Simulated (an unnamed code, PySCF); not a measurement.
System: boron monoxide dimer, B2O2, net charge 0, singlet state. 
Coordinates optimised at B3LYP-D3(BJ)/def2-TZVP (unnamed code):
SMILES: B(B=O)=O
```xyz
4

O      0.0000     0.0000    -2.0159
B      0.0000     0.0000    -0.8179
B      0.0000     0.0000     0.8179
O      0.0000     0.0000     2.0159
```
Charge 0, spin multiplicity 1.

PBE beside other levels, property by property. Valence correlation only, unless marked. UHF or UKS for open shells. No spin-orbit coupling. Non-relativistic. CBS(X,Y): correlation extrapolated as X^-3; Hartree-Fock from the larger set. Rows marked 298 K are enthalpies with B3LYP-D3(BJ) harmonic zero-point and thermal terms. Enthalpies of formation rest on the atoms' values in the G2/97 table (older ones for B and Si), with no core term in the frozen-core levels. Frequencies are from the unnamed code or PySCF. The coupled-cluster column (unnamed code) is a level with limits of its own: CCSD(T)/CBS(cc-pVTZ,cc-pVQZ).

| property | PBE/def2-TZVPD (unnamed code) | r2SCAN-D4/def2-TZVPD (unnamed code + dftd4) | B3LYP-D3(BJ)/def2-TZVPD (unnamed code + dftd3) | RI-MP2/CBS(cc-pVTZ,cc-pVQZ) (unnamed code) | coupled cluster | measured |
|---|---|---|---|---|---|---|
| proton affinity at O, enthalpy at 298 K, to O=BB=[OH+] (kcal/mol) | 151.5 | 153.1 | 153.3 | 149.7 | 152.2 | - |
| enthalpy of formation at 298 K by atomisation (kcal/mol) | -130.3 | -112.9 | -107.7 | -139.2 | -104.3 | -108.7 |
| B-B bond dissociation enthalpy, 298 K, to [B]=O + [B]=O (kcal/mol) | 114.5 | 108.8 | 115.8 | 117.4 | 114.1 | - |

Measured values: CRC Handbook, as tabulated in the package chemicals; they hold spin-orbit effects, and any other conformers, which all levels lack, and core correlation, which the frozen-core levels lack. This is an older compilation, not checked against later work.

As the rows show:
- proton affinity at O, enthalpy at 298 K, to O=BB=[OH+]: PBE lies 0.7 kcal/mol below coupled cluster.
- enthalpy of formation at 298 K by atomisation: PBE lies 21.6 kcal/mol below the measured value.
- B-B bond dissociation enthalpy, 298 K, to [B]=O + [B]=O: PBE lies 0.4 kcal/mol above coupled cluster.
